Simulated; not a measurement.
Reaction (isomerisation): `C=C1CC1F` → `C=C=C(C)F`

Isolated molecules relaxed with PBE0-D4/def2-TZVP; ΔE leaves out vibrations. CCSD(T)/CBS is the MP2 limit (def2-TZVPP, def2-QZVPP) plus CCSD(T) − MP2 in def2-TZVPP, frozen cores. Functionals use def2-TZVPP.

`C=C1CC1F`:

```xyz
10

C     0.656    0.457   -1.489
C     0.134    0.156   -0.321
C    -1.059   -0.051    0.510
C     0.332   -0.320    1.037
F     0.706   -1.616    1.243
H     1.725    0.390   -1.658
H     0.035    0.773   -2.321
H    -1.667   -0.922    0.283
H    -1.605    0.795    0.917
H     0.743    0.337    1.798
```

`C=C=C(C)F`:

```xyz
10

C    -0.895   -1.830   -0.576
C    -0.094   -0.850   -0.280
C     0.679    0.153    0.025
C     0.267    1.498    0.490
F     2.021    0.018   -0.073
H    -1.276   -1.967   -1.585
H    -1.208   -2.554    0.172
H     0.694    1.705    1.475
H    -0.819    1.563    0.554
H     0.630    2.265   -0.201
```

```csv
level,ΔE (kcal/mol)
RPA@PBE/def2-TZVPP,-8.9
MP2/def2-QZVPP,-7.0
```

Q: What does CCSD(T)/CBS give? (An estimate is asked.)

A: Computed: -8.9 kcal/mol. The listed levels differ from it by 0.0, 1.9 kcal/mol.

Q: What do rigid-rotor, harmonic-oscillator terms from PBE0-D4/def2-TZVP frequencies (298.15 K, 1 bar) make of the CCSD(T)/CBS value? (An estimate is asked.)

A: Computed: ΔZPE = -0.6 kcal/mol, ΔH = -9.1 kcal/mol, ΔS = 13 J/(mol·K), ΔG = -10.0 kcal/mol.

Largest T1 diagnostic among the species: 0.012.

Leaving LDA and LC-ωPBE aside and taking each functional with its dispersion term where it has one, the values, not all of them listed here, spread over 7.3 kcal/mol, from BLYP-D4 to PBE-QIDH. LDA lies +2.5 kcal/mol from PBE without D4. From r2SCAN to r2SCAN0 (25 % exact exchange), in def2-TZVPP and without D4, ΔE moves by +1.9 kcal/mol.

CCSD(T)/CBS has its own doubt, a few kJ/mol and more with outer-core shells, so smaller differences from it don't rank the levels.

Wall-clock times of runs on species here (10 atoms): BLYP-D4/def2-TZVPP single point (2 runs), 2.6 to 3.5 s each; PBE0-D4/def2-TZVPP single point (2 runs), 3.4 to 3.8 s each; LC-wPBE/def2-TZVPP single point (2 runs), 3.3 to 4.2 s each; PBE0-D4/def2-TZVP relaxation (2 runs), 50 to 51 s each; CCSD(T)/def2-TZVPP single point (2 runs), 2 to 2.9 min each; PBE0-D4/def2-TZVP vibrational analysis (2 runs), 2.9 to 4.7 min each. They ran on 2 threads of Arm Neoverse V1 or Intel Xeon Platinum 8259CL. The hosts were shared, so the times are rough. The program was a development build.
